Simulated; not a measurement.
Input file:

```yaml
crystal:
  periodic: [false, false, false]
  atoms:
    - {symbol: Si, position_ang: [0.000000, 0.000000, 0.000000]}
    - {symbol: S, position_ang: [0.000000, 0.000000, 1.930000]}
basis:
  gaussian: {orbitals: cc-pVDZ}
magnetization: {spin_polarized: false, initial_magnetization: 2}
correlation: {method: sc_nevpt2, electrons: all, active_space: {window: {electrons: 2, orbitals: 3}}}
```

```sh
$ dft run in.yaml --threads 1 --pin off --events-out ev --progress --plain --max-ram 2393MiB
```

The program prints:

```
377 factors; integrals over basis functions are off by at most 8.6e-4 eV
mean field evaluation 1: about -18676.1114 eV, gradient 1.1e1 eV
mean field evaluation 2: about -18676.1166 eV, gradient 1.1e1 eV
mean field evaluation 4: about -18676.9642 eV, gradient 2.0e0 eV
mean field evaluation 8: about -18677.0921 eV, gradient 2.3e-1 eV
mean field evaluation 16: about -18677.1341 eV, gradient 2.0e0 eV
mean field evaluation 32: about -18676.7569 eV, gradient 1.2e-6 eV
mean field evaluation 64: about -18677.0982 eV, gradient 1.3e-2 eV
mean field evaluation 96: about -18677.0914 eV, gradient 6.7e-1 eV
mean field evaluation 128: about -18676.7569 eV, gradient 2.6e-3 eV
mean field -18677.16663338 eV, -686.3732139387 hartree, gradient 1.4e-6 eV, S^2 2.000000; 12 other end points of the search recorded, 0 dependent functions left out
reference -18677.16663338 eV, -686.3732139387 hartree; 16, 14 occupied and 20, 22 virtual orbitals, 377 factors
state -18677.16663338 eV, -686.3732139386 hartree
state -18677.16663338 eV, -686.3732139386 hartree; corrected -18682.14982064 eV, -686.5563426926 hartree
state -18677.09360338 eV, -686.3705301355 hartree
state -18677.09360338 eV, -686.3705301355 hartree; corrected -18682.44690159 eV, -686.5672602162 hartree
state -18677.09360338 eV, -686.3705301355 hartree; corrected -18682.44690159 eV, -686.5672602162 hartree
WARN: 1 active orbitals are nearly empty or full. The corrections depend on them more than the energy does, and are more stable in an active space without them
WARN: the results are in doubt because another end's mean lies 0.073 eV lower, and its corrected mean 0.297 eV higher
Total energy: -18682.44690159 eV, -686.5672602162 hartree
In doubt: another end's mean lies 0.073 eV lower, and its corrected mean 0.297 eV higher
```

Ran on 1 thread of AMD EPYC, shared host: 7.5 s wall, 0.09 GiB peak host memory.
